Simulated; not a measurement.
The input, for the program:

```yaml
crystal:
  periodic: [false, false, false]
  atoms:
    - {symbol: Al, position_ang: [-1.238337, 0.000000, 0.000000]}
    - {symbol: H, position_ang: [-2.031261, 1.373384, 0.000000]}
    - {symbol: H, position_ang: [-2.031260, -1.373384, 0.000000]}
    - {symbol: H, position_ang: [0.236663, 0.000000, 0.000000]}
    - {symbol: F, position_ang: [1.961663, 0.000000, 0.000000]}
basis:
  gaussian: {orbitals: cc-pVDZ}
magnetization: {spin_polarized: true, initial_magnetization: 1}
hamiltonian: {xc: {name: PBE}}
output: {orbitals: {seedname: orbitals}}
```

```sh
$ dft run in.yaml --threads 1 --pin off --events-out ev --progress --plain --max-ram 2393MiB
```

Output:

```
563 factors; their error is unknown
mean field evaluation 1: about -9350.4817 eV, gradient 2.0e1 eV
mean field evaluation 2: about -9271.4270 eV, gradient 1.0e2 eV
mean field evaluation 4: about -9351.3498 eV, gradient 1.3e1 eV
mean field evaluation 8: about -9352.2230 eV, gradient 1.0e-1 eV
mean field evaluation 16: about -9352.1923 eV, gradient 3.7e-5 eV
mean field evaluation 32: about -9351.1273 eV, gradient 6.8e-6 eV
mean field -9352.19231768 eV, -343.6867285311 hartree, gradient 3.7e-5 eV, S^2 0.751601; 7 other end points of the search recorded, 0 dependent functions left out
reference -9352.19235523 eV, -343.6867299110 hartree; 13, 12 occupied and 34, 35 virtual orbitals, 563 factors
Total energy: -9352.19235523 eV, -343.6867299110 hartree
```

Ran on 1 thread of Arm Neoverse V1, shared host: 4.3 s wall, 0.19 GiB peak host memory.
